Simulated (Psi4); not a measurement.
# U-wB97M-V/cc-pVDZ (sweep point 1) run of [C2H2F2]+ (SMILES [CH2+][C](F)F)

What is the vertical ionisation energy of [C2H2F2]+ at U-wB97M-V/cc-pVDZ (sweep point 1)? The job is set up through a Python script.

The results are computed with Psi4 1.11.

### Step 1. The system as given

[C2H2F2]+: 6 atoms, total charge +1, spin state doublet. SMILES: `[CH2+][C](F)F`. The shape is that of a GFN2-xTB optimisation. This is one conformer, not always the lowest.

Bond lengths: C1–C2 1.388 Å, C2–F3 1.276 Å, C2–F4 1.276 Å, C1–H5 1.090 Å, C1–H6 1.090 Å. Angles: C1–C2–F3 123.4°, C1–C2–F4 123.5°, F3–C2–F4 113.1°, C2–C1–H5 120.5°, C2–C1–H6 120.4°, H5–C1–H6 119.1°.

### Step 2. The energy at U-wB97M-V/cc-pVDZ (sweep point 1)

Contents of calc.py:

```python
import psi4

psi4.set_memory(1600000000)
psi4.set_num_threads(1)
psi4.core.set_output_file('run.log', False)

geom = psi4.geometry("""
1 2
C     -0.311240     0.627880    -0.251470
C      0.269710    -0.543000     0.216990
F     -0.401710    -1.524620     0.680470
F      1.529160    -0.747770     0.228470
H      0.308060     1.437100    -0.637380
H     -1.393960     0.750410    -0.237080
units angstrom
symmetry c1
""")

psi4.set_options({
    'basis': 'cc-pVDZ',
    'reference': 'uks',
    'puream': True,
    'scf_type': 'pk',
    'dft_radial_points': 99,
    'dft_spherical_points': 590,
    'maxiter': 150,
})

energy_value = psi4.energy('wb97m-v', molecule=geom)
print(f'wb97m-v energy: {energy_value:.10f} Eh')
```

On the command line:

```sh
$ python calc.py
```

run.log:

```text
[...]
  Running in c1 symmetry.
[...]
  Nuclear repulsion =  118.497686943311933
[...]
  Multiplicity = 2
[...]
  Nalpha       = 16
  Nbeta        = 15
[...]
    Number of basis functions: 66
[...]
   @UKS iter   1:  -276.56430975334433   -3.71102e-02   5.86039e-03 DIIS/ADIIS
[...]
   @UKS iter   9:  -276.63356700322703   -1.70435e-08   7.08277e-07 DIIS
[...]
   @S^2 Observed:                7.521566450E-01
[...]
    Orbital Energies [Eh]
    ---------------------
    Alpha Occupied:
       1A    -25.271743     2A    -25.271601     3A    -10.882035
       4A    -10.714890     5A     -1.752286     6A     -1.685467
       7A     -1.226517     8A     -1.063646     9A     -1.000424
      10A     -0.957392    11A     -0.943849    12A     -0.857796
      13A     -0.847886    14A     -0.833981    15A     -0.809884
      16A     -0.682659
    Alpha Virtual:
      17A     -0.214004    18A     -0.073219    19A     -0.063240
      20A     -0.011510    21A      0.052798    22A      0.090509
      23A      0.263469    24A      0.284026    25A      0.286475
[...]
  @UKS Final Energy:  -276.63356700322703
   => Energetics <=
    Nuclear Repulsion Energy =            118.4976869433119333
    One-Electron Energy =                -606.8746399276894863
    Two-Electron Energy =                 234.9538226991291481
    DFT Exchange-Correlation Energy =     -23.3387446021934402
    Empirical Dispersion Energy =           0.0000000000000000
    VV10 Nonlocal Energy =                  0.1283078842148711
    Total Energy =                       -276.6335670032270286
[...]
 Multipole Moments:
 ------------------------------------------------------------------------------------
     Multipole            Electronic (a.u.)      Nuclear  (a.u.)        Total (a.u.)
 ------------------------------------------------------------------------------------
 L = 1.  Multiply by 2.5417464519 to convert [e a0] to [Debye]
 Dipole X            :          1.3951328           -2.0779374           -0.6828046
 Dipole Y            :         -2.8093815            4.1870476            1.3776661
 Dipole Z            :          1.1232062           -1.6742951           -0.5510889
 Magnitude           :                                                    1.6333661
[...]
```

The script printed:

```text
wb97m-v energy: -276.6335670032 Eh
```

Run time: 59 s. Hardware: 1 thread of Intel Xeon Platinum 8488C (Sapphire Rapids), shared host; peak memory 0.99 GiB.

### Step 3. Singlet [C2H2F2]2+

Contents of job.py:

```python
import psi4

psi4.set_memory('1600 MB')
psi4.set_num_threads(1)
psi4.core.set_output_file('output.dat', False)

geom = psi4.geometry("""
2 1
C     -0.311240     0.627880    -0.251470
C      0.269710    -0.543000     0.216990
F     -0.401710    -1.524620     0.680470
F      1.529160    -0.747770     0.228470
H      0.308060     1.437100    -0.637380
H     -1.393960     0.750410    -0.237080
symmetry c1
""")

options = {'basis': 'cc-pVDZ', 'reference': 'rks', 'puream': True, 'scf_type': 'pk', 'dft_radial_points': 99, 'dft_spherical_points': 590}
psi4.set_options(options)

E, wfn = psi4.energy("WB97M-V", molecule=geom, return_wfn=True)
print('E =', round(E, 9))
```

On the command line:

```sh
$ python job.py
```

output.dat:

```text
[...]
  Running in c1 symmetry.
[...]
  Nuclear repulsion =  118.497686943311933
[...]
  Multiplicity = 1
[...]
  Nalpha       = 15
  Nbeta        = 15
[...]
    Number of basis functions: 66
[...]
   @RKS iter   1:  -275.82599124076177    7.01208e-01   6.87173e-03 DIIS/ADIIS
[...]
   @RKS iter   9:  -275.92885088537821   -2.03267e-08   4.18448e-07 DIIS
[...]
    Orbital Energies [Eh]
    ---------------------
    Doubly Occupied:
       1A    -25.577457     2A    -25.577347     3A    -11.209787
       4A    -11.114138     5A     -2.043108     6A     -1.975181
       7A     -1.559463     8A     -1.351719     9A     -1.289857
      10A     -1.257215    11A     -1.233945    12A     -1.158831
      13A     -1.133420    14A     -1.124643    15A     -1.106373
[...]
  @RKS Final Energy:  -275.92885088537821
   => Energetics <=
    Nuclear Repulsion Energy =            118.4976869433119333
    One-Electron Energy =                -596.9407801511870275
    Two-Electron Energy =                 225.4988991106608864
    DFT Exchange-Correlation Energy =     -23.1101329553284316
    Empirical Dispersion Energy =           0.0000000000000000
    VV10 Nonlocal Energy =                  0.1254761671644488
    Total Energy =                       -275.9288508853782105
[...]
 Multipole Moments:
 ------------------------------------------------------------------------------------
     Multipole            Electronic (a.u.)      Nuclear  (a.u.)        Total (a.u.)
 ------------------------------------------------------------------------------------
 L = 1.  Multiply by 2.5417464519 to convert [e a0] to [Debye]
 Dipole X            :          0.7544125           -2.0779374           -1.3235249
 Dipole Y            :         -1.5181955            4.1870476            2.6688520
 Dipole Z            :          0.6064527           -1.6742951           -1.0678424
 Magnitude           :                                                    3.1646132
[...]
```

On the terminal:

```text
E = -275.928850885
```

Wall time 54 s (1 thread of Intel Xeon Platinum 8488C (Sapphire Rapids), shared host); peak memory 1 GiB.

### Step 4. Outcome

Level: U-wB97M-V/cc-pVDZ (sweep point 1).

```
                                             quantity          value
                      doublet [C2H2F2]+: total energy  -276.63357 Eh
doublet [C2H2F2]+: HOMO energy (highest over α and β)      -18.58 eV
 doublet [C2H2F2]+: LUMO energy (lowest over α and β)      -10.08 eV
                              doublet [C2H2F2]+: ⟨S²⟩          0.752
                     singlet [C2H2F2]2+: total energy  -275.92885 Eh
                      singlet [C2H2F2]2+: HOMO energy      -30.11 eV
                      singlet [C2H2F2]2+: LUMO energy      -19.72 eV
                    singlet [C2H2F2]2+: HOMO–LUMO gap       10.39 eV
 vertical ionisation energy (to the singlet dication)      19.176 eV
```

What this shows: The vertical ionisation energy comes to 19.18 eV (1850 kJ/mol). Only the singlet of the ionised species was computed; a triplet could lie lower.
